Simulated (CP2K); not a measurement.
# C4H8NO− (SMILES C=C([O-])CNC): GFN2-xTB

Aim: the vertical electron affinity of C4H8NO− at GFN2-xTB, from 2 runs. 

The calculation is run with CP2K 2026.2.

1 further run of the same task is left out (set aside as unsound or not needed).

### Step 1. The molecule

C4H8NO− has 14 atoms, charge -1, and is taken as a singlet. SMILES: `C=C([O-])CNC`. The shape is that of a GFN2-xTB optimisation. This is one conformer, not always the lowest.

Bond lengths: C1–C2 1.355 Å, C2–O3 1.271 Å, C2–C4 1.557 Å, C4–N5 1.463 Å, N5–C6 1.446 Å, C1–H7 1.080 Å, C1–H8 1.080 Å, C4–H9 1.096 Å, C4–H10 1.107 Å, N5–H11 1.022 Å, C6–H12 1.088 Å, C6–H13 1.094 Å, C6–H14 1.105 Å. Some angles: C1–C2–O3 127.9°, C1–C2–C4 115.3°, O3–C2–C4 116.7°, C2–C4–N5 111.6°, C4–N5–C6 111.8°, C2–C1–H7 121.5°, C2–C1–H8 121.7°, C2–C4–H9 110.4°, C2–C4–H10 108.1°, N5–C4–H9 107.1°.

### Step 2. A single-point energy at GFN2-xTB

The input, qs.inp:

```
&GLOBAL
   PROJECT_NAME qs
   RUN_TYPE ENERGY
   PRINT_LEVEL MEDIUM
&END

&FORCE_EVAL
   METHOD Quickstep
   &DFT
      CHARGE -1
      &QS
         METHOD XTB
         EPS_DEFAULT 1.0E-10
         &XTB
            GFN_TYPE TBLITE
            &TBLITE
               METHOD GFN2
            &END
            CHECK_ATOMIC_CHARGES F
         &END
      &END
      &POISSON
         PERIODIC NONE
         POISSON_SOLVER ANALYTIC
      &END
      &SCF
         SCF_GUESS ATOMIC
         EPS_SCF 1.0E-07
         MAX_SCF 150
         ADDED_MOS 2
         &DIAGONALIZATION
            ALGORITHM STANDARD
         &END
         &MIXING
            METHOD DIRECT_P_MIXING
            ALPHA 0.4
         &END
         &SMEAR ON
            METHOD FERMI_DIRAC
            ELECTRONIC_TEMPERATURE [K] 300
         &END
      &END
      &PRINT
         &MOMENTS
            PERIODIC F
            REFERENCE COM
            MAX_MOMENT 1
         &END
         &MO ON
            ENERGIES T
            OCCUPATION_NUMBERS T
            NDIGITS 6
            &EACH
               QS_SCF 0
            &END
            ADD_LAST NUMERIC
         &END
         &HIRSHFELD OFF
         &END
      &END
   &END
   &SUBSYS
      &CELL
         ABC 14 14.8 13.1
         PERIODIC NONE
      &END
      &COORD
         C      0.761740    -1.952090    -0.584490
         C      0.956240    -0.865850     0.201820
         O      2.051040    -0.273980     0.459590
         C     -0.325390    -0.291740     0.873790
         N     -1.096880     0.532690    -0.056510
         C     -0.343280     1.681360    -0.507010
         H      1.579040    -2.417440    -1.115930
         H     -0.222030    -2.369920    -0.740760
         H     -0.980910    -1.106020     1.203770
         H     -0.016520     0.291430     1.763080
         H     -1.951640     0.850470     0.405360
         H      0.614690     1.321090    -0.875710
         H     -0.884490     2.179960    -1.316570
         H     -0.141620     2.420030     0.289570
      &END
      &TOPOLOGY
         &CENTER_COORDINATES
         &END
      &END
   &END
&END
```

The run is started by

```bash
$ OMP_NUM_THREADS=1 cp2k.psmp qs.inp > qs.out
```

Standard output:

```text
CP2K| version string:                                       CP2K version 2026.2
[...]
 GLOBAL| Method name                                                        CP2K
[...]
 GLOBAL| Run type                                                         ENERGY
[...]
                             - Atoms:                                         14
[...]
                             - Spherical basis functions:                     32
[...]
 Number of electrons:                                                         36
[...]
  *** SCF run converged in    16 steps ***
[...]
  Fermi energy:                                                 0.02836262779979
[...]
 TB_DIPOLE| Moment [Debye]         -4.38807662       2.76210649      -0.17596743
 TB_DIPOLE| Derivative [a.u.]       0.00000000       0.00000000       0.00000000
[...]
 ENERGY| Total FORCE_EVAL ( QS ) energy [hartree]            -19.775056952269573
[...]
```

It took 0.48 s on 1 thread of Arm Neoverse N1, shared host; peak memory 0.14 GiB.

### Step 3. Doublet [C4H8NO]2− at the same level

The input, run.inp:

```
&global
  project run
  run_type ENERGY
  print_level MEDIUM
&end global

&force_eval
  method QUICKSTEP
  &dft
    charge -2
    multiplicity 2
    spin_polarized T
    &qs
      method XTB
      eps_default 1.0E-10
      &xtb
        gfn_type TBLITE
        &tblite
          method GFN2
        &end tblite
        check_atomic_charges F
      &end xtb
    &end qs
    &poisson
      periodic NONE
      poisson_solver ANALYTIC
    &end poisson
    &scf
      scf_guess ATOMIC
      eps_scf 1.0E-07
      max_scf 150
      added_mos 8
      &diagonalization
        algorithm STANDARD
      &end diagonalization
      &mixing
        method DIRECT_P_MIXING
        alpha 0.4
      &end mixing
    &end scf
    &print
      &moments
        periodic F
        reference COM
        max_moment 1
      &end moments
      &mo ON
        energies T
        occupation_numbers T
        ndigits 6
        &each
          qs_scf 0
        &end each
        add_last NUMERIC
      &end mo
      &hirshfeld OFF
      &end hirshfeld
    &end print
  &end dft
  &subsys
    &cell
      abc [angstrom] 14 14.8 13.1
      periodic NONE
    &end cell
    &coord
      C      0.761740    -1.952090    -0.584490
      C      0.956240    -0.865850     0.201820
      O      2.051040    -0.273980     0.459590
      C     -0.325390    -0.291740     0.873790
      N     -1.096880     0.532690    -0.056510
      C     -0.343280     1.681360    -0.507010
      H      1.579040    -2.417440    -1.115930
      H     -0.222030    -2.369920    -0.740760
      H     -0.980910    -1.106020     1.203770
      H     -0.016520     0.291430     1.763080
      H     -1.951640     0.850470     0.405360
      H      0.614690     1.321090    -0.875710
      H     -0.884490     2.179960    -1.316570
      H     -0.141620     2.420030     0.289570
    &end coord
    &topology
      &center_coordinates
      &end center_coordinates
    &end topology
  &end subsys
&end force_eval
```

The run is started by

```bash
$ OMP_NUM_THREADS=1 cp2k.psmp run.inp > run.out
```

Standard output:

```text
CP2K| version string:                                       CP2K version 2026.2
[...]
 GLOBAL| Method name                                                        CP2K
[...]
 GLOBAL| Run type                                                         ENERGY
[...]
                             - Atoms:                                         14
[...]
                             - Spherical basis functions:                     32
[...]
 Number of electrons:                                                         19
[...]
  *** SCF run converged in    17 steps ***
[...]
  Fermi energy:                                                 0.32408623863071
[...]
 TB_DIPOLE| Moment [Debye]         -5.04614926       5.74503756       0.00548780
 TB_DIPOLE| Derivative [a.u.]       0.00000000       0.00000000       0.00000000
[...]
 ENERGY| Total FORCE_EVAL ( QS ) energy [hartree]            -19.583416593702946
[...]
```

It took 0.53 s on 1 thread of Arm Neoverse N1, shared host; peak memory 0.14 GiB.

### Step 4. Summary of results

Level: GFN2-xTB.

| quantity | value |
| --- | --- |
| singlet C4H8NO−: total energy | -19.77506 Eh |
| singlet C4H8NO−: HOMO energy | -2.90 eV |
| singlet C4H8NO−: LUMO energy | 1.65 eV |
| singlet C4H8NO−: HOMO–LUMO gap | 4.55 eV |
| doublet [C4H8NO]2−: total energy | -19.58342 Eh |
| doublet [C4H8NO]2−: HOMO energy (highest over α and β) | 8.64 eV |
| doublet [C4H8NO]2−: LUMO energy (lowest over α and β) | 9.00 eV |
| vertical electron affinity (to the doublet dianion) | -5.215 eV |

**Reading.** The HOMO (doublet [C4H8NO]2−) lies at positive energy, 8.64 eV: the electron is unbound at this level or held by a compact basis; values depend on the basis.
